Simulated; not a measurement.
C3H9NO can be A, `CC(O)CN`, or B, `CCNCO`.

Calculated with an electronic-structure code (gas phase, PBE0-D4/def2-TZVP geometries, no zero-point term in ΔE). CCSD(T)/CBS adds triple-zeta CCSD(T) − MP2 to the extrapolated MP2 energy (def2 sets, frozen cores). DFT in def2-TZVPP. B3LYP here is the variant with VWN-RPA as its local correlation; programs differ in this. One conformer a species, not always the lowest.

Q: Which is lower in electronic energy at CCSD(T)/CBS, and by how much? (Estimate.)

A: The calculation gave: A, by 35.5 kJ/mol.

Q: Give E(B) − E(A) in kJ/mol with LDA (SPW92), PBE-D4, HF/def2-TZVPP, BLYP-D4, CCSD(T)/def2-TZVPP, B3LYP-D4, r2SCAN-D4. (An estimate is asked.)

A: Computed: LDA (SPW92) 36.9, PBE-D4 31.2, HF/def2-TZVPP 25.3, BLYP-D4 28.6, CCSD(T)/def2-TZVPP 33.9, B3LYP-D4 29.7, r2SCAN-D4 33.3. None reverses the order clearly.

Q: Does the order hold for the free energy at 298.15 K (harmonic terms from PBE0-D4)? (Best estimate.)

A: the program gave: Yes: G(B) − G(A) = +33.2 kJ/mol, for one conformer each.

Largest T1 diagnostic: 0.010.

Leaving LDA and LC-ωPBE aside and taking each functional with its dispersion term where it has one, the values, not all of them listed here, spread over 5.7 kJ/mol, from BLYP-D4 to B97M-V. LDA lies +6.6 kJ/mol from PBE without D4. At CCSD(T), def2-SVP lies −4.0 kJ/mol from the extrapolated value and def2-TZVPP −1.6 kJ/mol.

Wall-clock times of runs on species here (14 atoms): BLYP-D4/def2-TZVPP single point (2 runs), 1.1 to 2.2 s each; PBE0-D4/def2-TZVPP single point (2 runs), 1.4 to 2.8 s each; B97M-V/def2-TZVPP single point (2 runs), 3.7 to 9.5 s each; CCSD(T)/def2-TZVPP single point (2 runs), 88 s to 4.4 min each. They ran on 4 threads of AMD EPYC 9R45 or Arm Neoverse V2. The hosts were shared, and the program was a development build.
